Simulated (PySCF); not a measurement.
# SiHF (SMILES F[SiH]) at CISD/STO-6G

What is the vertical ionisation energy of SiHF at CISD/STO-6G? The job is set up through a Python script.

Program for the calculation: PySCF 2.14.0.

9 further runs of the same task are left out: 9 set aside as unsound or not needed.

## Step 1: The structure to begin with

SiHF has 3 atoms, charge 0, and is taken as a singlet. As SMILES, `F[SiH]`. Geometry: relaxed at PBE0-D4/def2-TZVP.

Bond lengths: F1–Si2 1.612 Å, Si2–H3 1.541 Å. Angles: F1–Si2–H3 96.3°.

## Step 2: A single-point energy at CISD/STO-6G

File input.xyz:

```xyz
3

F     -1.090200     0.024400    -0.602300
Si     0.186800     0.629400     0.173800
H      0.892400    -0.718600     0.415300
```

File job.py:

```python
from pyscf import gto, ci

molecule = gto.M(
    atom='input.xyz',
    charge=0,
    max_memory=1860,
    verbose=3,
    basis='sto-6g',
)

mf = molecule.RHF()
mf.conv_tol = 1e-10
mf.kernel()
if not mf.converged:
    mf = mf.newton().run(mf.mo_coeff, mf.mo_occ)

cisd = ci.CISD(mf, frozen=6)
cisd.kernel()
etot = cisd.e_tot
print(f'total energy: {etot:.8f} hartree')
```

The run is started by

```console
$ OMP_NUM_THREADS=1 python job.py
```

Output:

```text
converged SCF energy = -387.380344892876
E(RCISD) = -387.4481445974648  E_corr = -0.06779970458845308
total energy: -387.44814460 hartree
```

Wall time 1.2 s (1 thread of Arm Neoverse N1, shared host); peak memory 0.11 GiB.

## Step 3: The doublet cation, same level

File job.py:

```python
from pyscf import gto, scf, ci

molecule = gto.M(
    atom=[
    ('F', (-1.090200, 0.024400, -0.602300)),
    ('Si', (0.186800, 0.629400, 0.173800)),
    ('H', (0.892400, -0.718600, 0.415300)),
],
    verbose=3,
    charge=1,
    spin=1,
    basis='sto-6g',
    max_memory=1860,
)

mf = scf.UHF(molecule)
mf.conv_tol = 1e-10
mf.kernel()
if not mf.converged:
    mf = mf.newton().run(mf.mo_coeff, mf.mo_occ)

cisd = ci.CISD(mf, frozen=6)
cisd.kernel()
e_final = cisd.e_tot
print('E = %.10f Eh' % e_final)
```

The run is started by

```console
$ OMP_NUM_THREADS=1 python job.py
```

Output:

```text
converged SCF energy = -387.157956220187  <S^2> = 0.77206817  2S+1 = 2.0219477
E(UCISD) = -387.2364957998412  E_corr = -0.07853957965451469
E = -387.2364957998 Eh
```

It took 1.2 s on 1 thread of Arm Neoverse N1, shared host; peak memory 0.1 GiB.

## Step 4: Outcome

Level: CISD/STO-6G, 6 core orbitals frozen.

```
                                                                  quantity          value
                                                singlet SiHF: total energy  -387.44814 Eh
                        singlet SiHF: dipole moment (Hartree–Fock density)         0.81 D
                         singlet SiHF: HOMO energy (Hartree–Fock orbitals)       -6.35 eV
                         singlet SiHF: LUMO energy (Hartree–Fock orbitals)        6.29 eV
                       singlet SiHF: HOMO–LUMO gap (Hartree–Fock orbitals)       12.64 eV
                 singlet SiHF: correlation energy (6 core orbitals frozen)      -67.8 mEh
                                              doublet cation: total energy  -387.23650 Eh
doublet cation: HOMO energy (Hartree–Fock orbitals) (highest over α and β)      -17.85 eV
 doublet cation: LUMO energy (Hartree–Fock orbitals) (lowest over α and β)       -5.73 eV
               doublet cation: correlation energy (6 core orbitals frozen)      -78.5 mEh
                         doublet cation: ⟨S²⟩ of the reference determinant          0.772
                        vertical ionisation energy (to the doublet cation)       5.759 eV
```

Removing an electron at fixed nuclei costs 5.76 eV (556 kJ/mol). In a minimal basis such a difference can be off by several eV, whatever the method. Mulliken charges (singlet SiHF) of the mean-field density run from -0.35 on F1 to +0.61 on Si2.
